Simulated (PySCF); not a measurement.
Several orderings of computed values.

All species are isolated and taken at one optimised geometry, non-relativistic unless stated; the electronic structure was computed with PySCF and density fitting.

Dipoles, sizes and rotational constants follow the conformer. The torsions of the flexible species, by atom-mapped SMILES:
- `[CH3:1]/[C:2](=[CH:3]/[C:4]#[N:5])[CH2:6][C:7]([F:8])([F:9])[F:10]`: C1–C2–C6–C7 -70°, C2–C6–C7–F8 -47°
- `[CH3:1][C:2](=[O:3])[c:4]1[o:5][c:6]2[cH:7][cH:8][cH:9][cH:10][c:11]2[p:12]1`: C1–C2–C4–O5 0°
- `[CH3:1][C:2]#[C:3][C:4](=[O:5])[CH2:6][SiH2:7][S:8][CH2:9][CH3:10]`: C3–C4–C6–Si7 -122°, C4–C6–Si7–S8 173°, C6–Si7–S8–C9 165°, Si7–S8–C9–C10 71°
- `[CH3:1][C:2]1=[CH:3][SiH2:4][C@H:5]1[CH2:6][SiH2:7][Cl:8]`: Si4–C5–C6–Si7 -76°, C5–C6–Si7–Cl8 178°
- `[CH2:1]=[C:2]=[C:3]([CH3:4])[Si@@H:5]([Cl:6])[SiH2:7][CH3:8]`: C2–C3–Si5–Cl6 0°, C3–Si5–Si7–C8 -165°
- `[F:1][C@@H:2]1[O:3][CH2:4][C@:5]12[CH2:6][O:7][C@@H:8]2[C:9]([F:10])([F:11])[F:12]`: O7–C8–C9–F10 -54°

The conformers of `C(=C\[Si@H]1OCCS1)/C1CC1`, `O=C1OCC[C@H](CCl)O1` and `FC(F)=C(F)[C@H]1CC=NC1` aren't listed.

(1) Rank by HOMO–LUMO gap, highest first (PBE0/pcSseg-1 at GFN2-xTB geometries).
A. `FC([C@H]1CC=NC1)=C(F)F`
B. `O=C1OCC[C@H](CCl)O1`
C. `[SiH2](SCC)CC(C#CC)=O`
D. `C(/[Si@H]1OCCS1)=C\C1CC1`
E. `CC(=O)C1=PC2=CC=CC=C2O1`
F. `C/C(=C/C#N)CC(F)(F)F`
G. `CC1=C[SiH2][C@H]1C[SiH2]Cl`

(2) By how much do the two ends of that ranking differ?

(3) Rank by smallest rotational constant, lowest first (GFN2-xTB).
A. `C/C(=C/C#N)CC(F)(F)F`
B. `C=C=C(C)[Si@@H](Cl)[SiH2]C`
C. `CC(=O)C1=PC2=CC=CC=C2O1`
D. `Cl[Si]Cl` [triplet]

(4) Give the two extremes of that set in cm⁻¹.

(5) Rank by dipole moment, highest first (PBE0/pcSseg-1 at GFN2-xTB geometries).
A. `CC(=O)c1oc2ccccc2p1`
B. `CC1=C[SiH2][C@H]1C[SiH2]Cl`
C. `N#C/C=C(/C)CC(F)(F)F`
D. `[CH]F` [singlet]
E. `CC#CC(=O)C[SiH2]SCC`

(6) Give the two extremes of that set in atomic units.

(7) Rank by HOMO energy, highest first (PBE0/pcSseg-1 at GFN2-xTB geometries).
A. `C(=C\[Si@H]1OCCS1)/C1CC1`
B. `C(=C([Si@H]([SiH2]C)Cl)C)=C`
C. `C/C(=C/C#N)CC(F)(F)F`
D. `F[C@@H]1OC[C@]12CO[C@@H]2C(F)(F)F`

(8) By how much do the two ends of that ranking differ?

## Answers

(1) B (8.69 eV), G (7.34 eV), A (7.04 eV), F (6.47 eV), D (6.16 eV), C (5.22 eV), E (4.36 eV).

(2) By 4.33 eV, between `O=C1OCC[C@H](CCl)O1` and `CC(=O)c1oc2ccccc2p1`.

(3) C (0.443 GHz), B (0.570 GHz), A (0.742 GHz), D (2.109 GHz).

(4) `CC(=O)c1oc2ccccc2p1`: 0.0148 cm⁻¹; `Cl[Si]Cl` [triplet state]: 0.0703 cm⁻¹.

(5) C (4.52 D), A (4.14 D), E (2.70 D), B (2.05 D), D (1.64 D).

(6) `[CH]F` [singlet state]: 0.64 au; `C/C(=C/C#N)CC(F)(F)F`: 1.78 au.

(7) A (-6.68 eV), B (-7.32 eV), C (-8.15 eV), D (-8.32 eV).

(8) By 1.64 eV, between `C(=C\[Si@H]1OCCS1)/C1CC1` and `F[C@@H]1OC[C@]12CO[C@@H]2C(F)(F)F`.

Time and hardware: 11 timed runs behind this (inputs of 3 to 22 atoms) needed 1.2 s to 2.3 min of wall time each (median 71 s), on one thread of various Arm Neoverse and Intel Xeon processors (where recorded). Some hosts were shared with other jobs.
